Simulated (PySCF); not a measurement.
**C3H4O (SMILES OC1C=C1) at 5 levels**

Wanted: a comparison of 5 runs (HF/STO-3G, B3LYP/6-31G*, PBE0/def2-SVP, PBE/def2-TZVP, MP2/6-311G**) of C3H4O. 

The results are computed with PySCF 2.14.0.

### Step 1. The system as given

C3H4O: 8 atoms, total charge 0, spin state singlet. As SMILES, `OC1C=C1`. Geometry: relaxed at PBE0-D4/def2-TZVP. This is one conformer, not always the lowest.

Bond lengths: O1–C2 1.406 Å, C2–C3 1.467 Å, C2–C4 1.481 Å, C3–C4 1.296 Å, O1–H5 0.961 Å, C2–H6 1.092 Å, C3–H7 1.078 Å, C4–H8 1.078 Å. Some angles: O1–C2–C3 117.2°, O1–C2–C4 120.1°, C3–C2–C4 52.2°, C2–C3–C4 64.5°, C2–C4–C3 63.4°, O1–C2–H6 112.4°, C3–C2–H6 121.0°, C4–C2–H6 121.3°, C2–O1–H5 108.3°, C2–C3–H7 146.1°.

### Step 2. Energy and gradient at HF/STO-3G (run 1)

calc.py

```python
# OC1C=C1
import pyscf.grad
from pyscf import gto

molecule = gto.Mole()
molecule.atom = '''
O     -0.597200     0.916700    -1.111900
C     -0.057900     0.464200     0.105400
C      1.028700    -0.519500     0.034500
C     -0.111200    -0.974700     0.451300
H     -1.441500     1.337200    -0.929800
H     -0.069800     1.234900     0.878700
H      2.052300    -0.702700    -0.248500
H     -0.711100    -1.813300     0.764600
'''
molecule.verbose = 3
molecule.charge = 0
molecule.max_memory = 1860
molecule.basis = 'sto-3g'
molecule.build()

mf = molecule.RHF()
mf.conv_tol = 1e-10
mf.kernel()
if not mf.converged:
    mf = mf.newton().run(mf.mo_coeff, mf.mo_occ)

etot = mf.e_tot
print('Final energy', etot)
grad = mf.Gradients().kernel()
mf.analyze()
```

Command:

```bash
$ OMP_NUM_THREADS=1 python calc.py
```

Standard output:

```text
converged SCF energy = -188.235754830535
Final energy -188.23575483053472
--------------- RHF gradients ---------------
         x                y                z
0 O    -0.0301438821     0.0091410252     0.0333353835
1 C     0.0108028493    -0.0144589168    -0.0080742592
2 C     0.0093103405     0.0210272188    -0.0062421503
3 C    -0.0218436592     0.0025740449     0.0041862231
4 H     0.0316373912    -0.0137842465    -0.0159166746
5 H    -0.0004524763    -0.0009800680    -0.0051145915
6 H     0.0015406325    -0.0011289330    -0.0015373735
7 H    -0.0008511958    -0.0023901246    -0.0006365575
----------------------------------------------
**** MO energy ****
MO #1   energy= -20.2393302089745  occ= 2
MO #2   energy= -11.1017091855308  occ= 2
MO #3   energy= -11.0413541203581  occ= 2
MO #4   energy= -11.0377384525132  occ= 2
MO #5   energy= -1.28565538724053  occ= 2
MO #6   energy= -1.10762187614864  occ= 2
MO #7   energy= -0.763630842111645 occ= 2
MO #8   energy= -0.729394284409757 occ= 2
MO #9   energy= -0.645921677012517 occ= 2
MO #10  energy= -0.617846138259517 occ= 2
MO #11  energy= -0.49425236042545  occ= 2
MO #12  energy= -0.463369147601669 occ= 2
MO #13  energy= -0.394826853569209 occ= 2
MO #14  energy= -0.322622149387829 occ= 2
MO #15  energy= -0.315556646799838 occ= 2
MO #16  energy= 0.316708695373116  occ= 0
MO #17  energy= 0.514699217348588  occ= 0
MO #18  energy= 0.607844907489337  occ= 0
MO #19  energy= 0.61573250644621   occ= 0
MO #20  energy= 0.656140183724489  occ= 0
MO #21  energy= 0.68995477269878   occ= 0
MO #22  energy= 0.772164343163211  occ= 0
MO #23  energy= 0.843973319488322  occ= 0
MO #24  energy= 1.17550609873133   occ= 0
 ** Mulliken atomic charges  **
charge of    0O =     -0.23449
charge of    1C =      0.07389
charge of    2C =     -0.04663
charge of    3C =     -0.05871
charge of    4H =      0.13003
charge of    5H =      0.00892
charge of    6H =      0.06433
charge of    7H =      0.06266
Dipole moment(X, Y, Z, Debye): -0.47617, -0.31498,  1.28294
```

Wall time 1.6 s (1 thread of Intel Xeon at 2.70GHz, shared host); peak memory 0.12 GiB.

### Step 3. Energy and gradient at B3LYP/6-31G(d) (Cartesian functions) (run 2)

run.py

```python
import pyscf.grad
from pyscf import gto, dft

system = gto.M(
    atom='''
O       -0.597200       0.916700      -1.111900
C       -0.057900       0.464200       0.105400
C        1.028700      -0.519500       0.034500
C       -0.111200      -0.974700       0.451300
H       -1.441500       1.337200      -0.929800
H       -0.069800       1.234900       0.878700
H        2.052300      -0.702700      -0.248500
H       -0.711100      -1.813300       0.764600
''',
    basis='6-31g*',
    cart=True,
    max_memory=1860,
    verbose=4,
)

mf = dft.RKS(system, xc='b3lyp')
mf.conv_tol = 1e-10
mf.grids.level = 5
mf.kernel()
if not mf.converged:
    mf = mf.newton().run(mf.mo_coeff, mf.mo_occ)

energy = mf.e_tot
print('E(%s) = %.9f' % ('B3LYP', energy))
grad = mf.Gradients().kernel()
mf.analyze()
```

Command:

```bash
$ OMP_NUM_THREADS=1 python run.py
```

Standard output:

```text
PySCF version 2.14.0

[... 95 lines left out ...]
Nuclear Repulsion Energy =             109.835263162106202
[... 10 lines left out ...]
MO #5   energy= -1.01590779979163  occ= 2
[... 8 lines left out ...]
MO #14  energy= -0.26853888730474  occ= 2
[... 8 lines left out ...]
MO #23  energy= 0.262608546421352  occ= 0
[... 8 lines left out ...]
MO #32  energy= 0.715340897912096  occ= 0
[... 8 lines left out ...]
MO #41  energy= 1.11570293264815   occ= 0
[... 8 lines left out ...]
MO #50  energy= 1.78199154643606   occ= 0
[... 8 lines left out ...]
MO #59  energy= 2.48653900261589   occ= 0
[... 8 lines left out ...]
MO #68  energy= 4.43419308682647   occ= 0
[... 79 lines left out ...]
Dipole moment(X, Y, Z, Debye): -0.65195, -0.24334,  1.33134
```

Wall time 26 s (1 thread of Intel Xeon at 2.70GHz, shared host); peak memory 0.69 GiB.

Runs 3 to 4 aren't shown in full; the table further down has their settings and results.

### Step 4. Energy and gradient at MP2/6-311G(d,p) (run 5)

geometry.xyz

```xyz
8
C3H4O
O     -0.597200     0.916700    -1.111900
C     -0.057900     0.464200     0.105400
C      1.028700    -0.519500     0.034500
C     -0.111200    -0.974700     0.451300
H     -1.441500     1.337200    -0.929800
H     -0.069800     1.234900     0.878700
H      2.052300    -0.702700    -0.248500
H     -0.711100    -1.813300     0.764600
```

job.py

```python
import pyscf.grad
from pyscf import gto, scf, mp

system = gto.M(
    atom='geometry.xyz',
    charge=0,
    basis='6-311g**',
    verbose=4,
    max_memory=1860,
)

calc0 = scf.RHF(system)
calc0.conv_tol = 1e-10
calc0.kernel()
if not calc0.converged:
    calc0 = calc0.newton().run(calc0.mo_coeff, calc0.mo_occ)

pt = mp.MP2(calc0, frozen=4).run()
e_tot = pt.e_tot
print('Final energy', e_tot)
grad = pt.Gradients().kernel()
calc0.analyze()
```

Command:

```bash
$ OMP_NUM_THREADS=1 python job.py
```

Standard output:

```text
PySCF version 2.14.0

[... 97 lines left out ...]
MO #5   energy= -1.35859572771961  occ= 2
[... 12 lines left out ...]
MO #18  energy= 0.182697481981021  occ= 0
[... 12 lines left out ...]
MO #31  energy= 0.715850050515559  occ= 0
[... 12 lines left out ...]
MO #44  energy= 1.31534228306128   occ= 0
[... 12 lines left out ...]
MO #57  energy= 2.02958456452179   occ= 0
[... 12 lines left out ...]
MO #70  energy= 2.84278721950806   occ= 0
[... 12 lines left out ...]
MO #83  energy= 3.73860050750176   occ= 0
[... 12 lines left out ...]
MO #96  energy= 51.6152462278103   occ= 0
[... 107 lines left out ...]
Dipole moment(X, Y, Z, Debye): -0.60982, -0.29462,  1.54385
```

It took 28 s on 1 thread of Intel Xeon at 2.70GHz, shared host; peak memory 0.67 GiB.

### Step 5. Overview of the runs

| run | level | Cartesian functions | integration grid | energy (Eh) | dipole moment (D) of the reference | HOMO energy (eV) | LUMO energy (eV) | wall time |
| --- | --- | --- | --- | --- | --- | --- | --- | --- |
| 1 | HF/STO-3G | no | – | -188.235755 | 1.40 | -8.59 | 8.62 | 1.6 s |
| 2 | B3LYP/6-31G* (Cartesian functions) | yes | 5 | -191.832699 | 1.50 | -6.72 | 0.39 | 26 s |
| 3 | PBE0/def2-SVP | no | 5 | -191.481354 | 1.45 | -7.20 | 0.27 | 34 s |
| 4 | PBE/def2-TZVP | no | 5 | -191.688516 | 1.44 | -5.88 | -1.05 | 71 s |
| 5 | MP2/6-311G** | no | – | -191.350948 | 1.69 | -10.34 | 4.39 | 28 s |

### Step 6. What came out

| quantity | value |
| --- | --- |
| run 5: total energy | -191.35095 Eh |
| run 5: dipole moment (Hartree–Fock density) | 1.69 D |
| run 5: HOMO energy (Hartree–Fock orbitals) | -10.34 eV |
| run 5: LUMO energy (Hartree–Fock orbitals) | 4.39 eV |
| run 5: HOMO–LUMO gap (Hartree–Fock orbitals) | 14.73 eV |
| run 5: correlation energy (4 core orbitals frozen) | -617.6 mEh |
| run 5: largest force on an atom | 1.354 eV/Å |

Over runs 1, 2, 3, 4 the dipole moment (its size) runs from 1.40 D (HF/STO-3G) to 1.50 D (B3LYP/6-31G*). The two ends differ in method and basis. Over runs 1, 2, 3, 4 the HOMO–LUMO gap runs from 4.83 eV (PBE/def2-TZVP) to 17.20 eV (HF/STO-3G). Totals of different functionals can't be ranked against each other. In run 1 the basis is minimal, so the values are rough. All runs together took 2.7 min, the longest 71 s.
